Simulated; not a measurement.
Results of PBE-D3(BJ) (plane waves, PAW) for HgI (I4/mmm, No. 139).

Numerical settings: plane-wave cutoff 500 eV, scalar-relativistic PAW data made under PBE.

Computed at the level's own relaxed cell.

**Question.** What does this level give for the volume per atom, lattice constant a and c axis length?

**Answer.** 
volume per atom: 34.87 Å³/atom
lattice constant a: 4.866 Å
c axis length: 11.780 Å

Spin–orbit coupling is not included; it can shift volumes and moduli of such heavy elements.

Static lattice: no zero-point or thermal effects.

The program is an electronic-structure code.
